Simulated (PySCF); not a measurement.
# PH3: NMR shieldings, part 2 of 2

PySCF 2.14.0. Atoms count from 0. The steps go on from the part before.

## 6. NMR shieldings: PBE/x2c-SVPall-2c in water, spin-free

The job: settings as JSON, then the geometry in Å.

```
{"job": {"xc": "PBE", "basis": "x2c-SVPall-2c", "rel": "sf", "solvent": "water", "kind": "hnmr"}, "charge": 0, "multiplicity": 1}
P      0.025625    -0.040972     0.476315
H     -0.599026     1.021135    -0.247237
H      1.199332    -0.004223    -0.337419
H     -0.589586    -1.049474    -0.327167
```

Level: PBE/x2c-SVPall-2c GIAO NMR shielding, spin-free X2C, Gaussian nuclei, IEF-PCM water.

Output:

```text
spin-free SCF
coarse grid: 3488 points
cycle   1  E = -343.6212908401  dE = -1.610e-01  |g| = 1.005e-01  |ddm| = 1.519e+00
cycle   2  E = -343.6226008590  dE = -1.310e-03  |g| = 9.374e-02  |ddm| = 4.677e-01
cycle   3  E = -343.6254281243  dE = -2.827e-03  |g| = 1.486e-02  |ddm| = 1.993e-01
cycle   4  E = -343.6254594751  dE = -3.135e-05  |g| = 1.518e-03  |ddm| = 1.305e-02
cycle   5  E = -343.6254602522  dE = -7.771e-07  |g| = 2.785e-04  |ddm| = 2.490e-03
final grid: 28048 points
cycle   6  E = -343.6796926436  dE = -5.081e-06  |g| = 3.507e-03  |ddm| = 1.665e-02
cycle   7  E = -343.6796925066  dE =  1.369e-07  |g| = 3.094e-03  |ddm| = 8.930e-03
cycle   8  E = -343.6796944754  dE = -1.969e-06  |g| = 2.441e-04  |ddm| = 5.063e-03
cycle   9  E = -343.6796944976  dE = -2.227e-08  |g| = 1.264e-05  |ddm| = 4.723e-04
cycle  10  E = -343.6796944977  dE = -6.054e-11  |g| = 2.070e-06  |ddm| = 1.671e-05
converged SCF energy = -343.6796944977
check of the scalar solution
cycle   1  E = -343.6796944977  dE = -3.437e+02  |FDS-SDF| = 2.070e-06
cycle   2  E = -343.6796944977  dE =  1.705e-13  |FDS-SDF| = 1.853e-06
converged, E = -343.6796944977

Field gradients (au) and densities at the nuclei (bohr^-3)
atom        Vxx        Vyy        Vzz        centre      nuclear mean
  0 P      0.5732     0.5741    -1.1473       2050.064       2050.045
  1 H     -0.0822    -0.0951     0.1773          0.339          0.339
  2 H     -0.0823    -0.0952     0.1775          0.339          0.339
  3 H     -0.0823    -0.0952     0.1775          0.339          0.339

Core orbital energies (eV)
atom   shell        mean    spread
  0 P  1s        -2079.724   0.000
  0 P  2s         -171.870   0.000
  0 P  3s          -15.717   0.000
  0 P  2p         -122.445   0.125

Shielding tensors (ppm)
atom      isotropic    diamagn.    paramagn.     s11        s22        s33       span
  0 P       562.52      966.08     -403.56     517.60     584.93     585.03      67.43
  1 H        29.24       29.01        0.23      25.13      26.15      36.44      11.31
  2 H        29.24       29.00        0.25      25.14      26.15      36.45      11.31
  3 H        29.24       29.00        0.25      25.14      26.15      36.45      11.31
```

Wall time 0.71 s (1 thread of Intel Xeon Platinum 8488C, shared host); peak memory 0.31 GiB.

## 7. NMR shieldings: PBE/x2c-SVPall-2c in dichloromethane, spin–orbit

The job: settings as JSON, then the geometry in Å.

```
{"job": {"xc": "PBE", "basis": "x2c-SVPall-2c", "rel": "so", "solvent": "dichloromethane", "kind": "hnmr"}, "charge": 0, "multiplicity": 1}
P      0.025625    -0.040972     0.476315
H     -0.599026     1.021135    -0.247237
H      1.199332    -0.004223    -0.337419
H     -0.589586    -1.049474    -0.327167
```

Method: PBE/x2c-SVPall-2c GIAO NMR shielding, X2C with spin-orbit coupling, screened-nuclear two-electron part, Gaussian nuclei, IEF-PCM dichloromethane.

Output:

```text
spin-free SCF
coarse grid: 3488 points
cycle   1  E = -343.6209591911  dE = -1.606e-01  |g| = 1.008e-01  |ddm| = 1.519e+00
cycle   2  E = -343.6221877245  dE = -1.229e-03  |g| = 9.555e-02  |ddm| = 4.743e-01
cycle   3  E = -343.6251338329  dE = -2.946e-03  |g| = 1.493e-02  |ddm| = 2.035e-01
cycle   4  E = -343.6251659719  dE = -3.214e-05  |g| = 1.621e-03  |ddm| = 1.319e-02
cycle   5  E = -343.6251668788  dE = -9.069e-07  |g| = 2.923e-04  |ddm| = 2.628e-03
final grid: 28048 points
cycle   6  E = -343.6794012790  dE = -5.113e-06  |g| = 3.505e-03  |ddm| = 1.671e-02
cycle   7  E = -343.6794011133  dE =  1.657e-07  |g| = 3.097e-03  |ddm| = 8.955e-03
cycle   8  E = -343.6794030948  dE = -1.982e-06  |g| = 2.610e-04  |ddm| = 5.101e-03
cycle   9  E = -343.6794031205  dE = -2.567e-08  |g| = 1.451e-05  |ddm| = 4.940e-04
cycle  10  E = -343.6794031206  dE = -8.009e-11  |g| = 1.536e-06  |ddm| = 1.896e-05
converged SCF energy = -343.6794031206
two-component SCF
cycle   1  E = -343.6792153803  dE = -3.437e+02  |FDS-SDF| = 6.543e-02
cycle   2  E = -343.6794471713  dE = -2.318e-04  |FDS-SDF| = 4.191e-05
cycle   3  E = -343.6794471713  dE = -6.065e-11  |FDS-SDF| = 1.734e-05
converged, E = -343.6794471713

Field gradients (au) and densities at the nuclei (bohr^-3)
atom        Vxx        Vyy        Vzz        centre      nuclear mean
  0 P      0.5758     0.5767    -1.1525       2050.079       2050.060
  1 H     -0.0823    -0.0952     0.1775          0.339          0.339
  2 H     -0.0824    -0.0953     0.1777          0.340          0.340
  3 H     -0.0823    -0.0953     0.1777          0.340          0.340

Core orbital energies (eV)
atom   shell        mean    spread
  0 P  1s        -2079.740   0.000
  0 P  2s         -171.885   0.000
  0 P  3s          -15.738   0.000
  0 P  2p1/2      -123.045   0.000
  0 P  2p3/2      -122.169   0.088

Shielding tensors (ppm)
atom      isotropic    diamagn.    paramagn.     s11        s22        s33       span
  0 P       550.53      953.26     -402.73     507.94     571.78     571.87      63.93
  1 H        29.48       29.01        0.48      25.34      26.68      36.43      11.09
  2 H        29.49       28.99        0.49      25.34      26.68      36.43      11.09
  3 H        29.49       28.99        0.49      25.34      26.68      36.43      11.09
```

Wall time 1.2 s (1 thread of Intel Xeon Platinum 8488C, shared host); peak memory 0.31 GiB.

From this job:

```csv
quantity,value
energy from spin-orbit coupling,0.0000 Eh
```

## 8. NMR shieldings: PBE/x2c-SVPall-2c in dichloromethane, spin-free

The job: settings as JSON, then the geometry in Å.

```
{"job": {"xc": "PBE", "basis": "x2c-SVPall-2c", "rel": "sf", "solvent": "dichloromethane", "kind": "hnmr"}, "charge": 0, "multiplicity": 1}
P      0.025625    -0.040972     0.476315
H     -0.599026     1.021135    -0.247237
H      1.199332    -0.004223    -0.337419
H     -0.589586    -1.049474    -0.327167
```

With the program's defaults for keys left out, this is: PBE/x2c-SVPall-2c GIAO NMR shielding, spin-free X2C, Gaussian nuclei, IEF-PCM dichloromethane.

Output:

```text
spin-free SCF
coarse grid: 3488 points
cycle   1  E = -343.6209591911  dE = -1.606e-01  |g| = 1.008e-01  |ddm| = 1.519e+00
cycle   2  E = -343.6221877245  dE = -1.229e-03  |g| = 9.555e-02  |ddm| = 4.743e-01
cycle   3  E = -343.6251338329  dE = -2.946e-03  |g| = 1.493e-02  |ddm| = 2.035e-01
cycle   4  E = -343.6251659719  dE = -3.214e-05  |g| = 1.621e-03  |ddm| = 1.319e-02
cycle   5  E = -343.6251668788  dE = -9.069e-07  |g| = 2.923e-04  |ddm| = 2.628e-03
final grid: 28048 points
cycle   6  E = -343.6794012790  dE = -5.113e-06  |g| = 3.505e-03  |ddm| = 1.671e-02
cycle   7  E = -343.6794011133  dE =  1.657e-07  |g| = 3.097e-03  |ddm| = 8.955e-03
cycle   8  E = -343.6794030948  dE = -1.982e-06  |g| = 2.610e-04  |ddm| = 5.101e-03
cycle   9  E = -343.6794031205  dE = -2.567e-08  |g| = 1.451e-05  |ddm| = 4.940e-04
cycle  10  E = -343.6794031206  dE = -8.009e-11  |g| = 1.536e-06  |ddm| = 1.896e-05
converged SCF energy = -343.6794031206
check of the scalar solution
cycle   1  E = -343.6794031206  dE = -3.437e+02  |FDS-SDF| = 1.536e-06
cycle   2  E = -343.6794031206  dE =  4.547e-13  |FDS-SDF| = 1.417e-06
converged, E = -343.6794031206

Field gradients (au) and densities at the nuclei (bohr^-3)
atom        Vxx        Vyy        Vzz        centre      nuclear mean
  0 P      0.5758     0.5767    -1.1526       2050.081       2050.061
  1 H     -0.0823    -0.0952     0.1775          0.339          0.339
  2 H     -0.0824    -0.0953     0.1777          0.340          0.340
  3 H     -0.0823    -0.0953     0.1777          0.340          0.340

Core orbital energies (eV)
atom   shell        mean    spread
  0 P  1s        -2079.740   0.000
  0 P  2s         -171.885   0.000
  0 P  3s          -15.738   0.000
  0 P  2p         -122.460   0.126

Shielding tensors (ppm)
atom      isotropic    diamagn.    paramagn.     s11        s22        s33       span
  0 P       561.90      966.00     -404.11     517.57     584.02     584.10      66.54
  1 H        29.27       29.02        0.25      25.17      26.20      36.44      11.27
  2 H        29.28       29.01        0.27      25.18      26.20      36.45      11.27
  3 H        29.28       29.01        0.27      25.18      26.20      36.45      11.27
```

Run time: 0.71 s. Hardware: 1 thread of Intel Xeon Platinum 8488C, shared host; peak memory 0.31 GiB.

## 9. Shieldings side by side

```csv
run,P0,H2,H3,H1,time
"step 3, PBE/x2c-SVPall-2c, spin–orbit",547.4,29.6,29.6,29.6,1.6 s
"step 4, PBE/x2c-SVPall-2c, spin-free",558.7,29.4,29.4,29.4,0.65 s
"step 5, PBE/x2c-SVPall-2c in water, spin–orbit",551.2,29.5,29.5,29.5,1.2 s
"step 6, PBE/x2c-SVPall-2c in water, spin-free",562.5,29.2,29.2,29.2,0.71 s
"step 7, PBE/x2c-SVPall-2c in dichloromethane, spin–orbit",550.5,29.5,29.5,29.5,1.2 s
"step 8, PBE/x2c-SVPall-2c in dichloromethane, spin-free",561.9,29.3,29.3,29.3,0.71 s
```

## 10. Results

The summary covers parts 1 to 2.

```
                                                                                  quantity                                    value
                                                                               point group                                      C3v
                                                      rotational constants (main isotopes)               131.47, 131.45, 116.80 GHz
                   energy from spin-orbit coupling (step 3, PBE/x2c-SVPall-2c, spin–orbit)                                0.0000 Eh
                                        shieldings (step 3, PBE/x2c-SVPall-2c, spin–orbit)  P0 547.4, H1 29.6, H2 29.6, H3 29.6 ppm
                                                     surface potential, least and greatest                       -0.93 V and 0.64 V
                                         shieldings (step 4, PBE/x2c-SVPall-2c, spin-free)  P0 558.7, H1 29.4, H2 29.4, H3 29.4 ppm
          energy from spin-orbit coupling (step 5, PBE/x2c-SVPall-2c in water, spin–orbit)                                0.0000 Eh
                               shieldings (step 5, PBE/x2c-SVPall-2c in water, spin–orbit)  P0 551.2, H1 29.5, H2 29.5, H3 29.5 ppm
                                shieldings (step 6, PBE/x2c-SVPall-2c in water, spin-free)  P0 562.5, H1 29.2, H2 29.2, H3 29.2 ppm
energy from spin-orbit coupling (step 7, PBE/x2c-SVPall-2c in dichloromethane, spin–orbit)                                0.0000 Eh
                     shieldings (step 7, PBE/x2c-SVPall-2c in dichloromethane, spin–orbit)  P0 550.5, H1 29.5, H2 29.5, H3 29.5 ppm
                      shieldings (step 8, PBE/x2c-SVPall-2c in dichloromethane, spin-free)  P0 561.9, H1 29.3, H2 29.3, H3 29.3 ppm
```

**Reading.** The optimisation took 3 steps and gained 0.111 eV; among the close pairs (by a distance rule), P0–H2 changed most, from 1.360 to 1.429 Å. No frequency check was run at this level, so the end point may be a saddle. In step 3, P0 has the widest tensor, 59 ppm. P0 moves most between the runs, by 15 ppm; the labels say what changes from run to run.
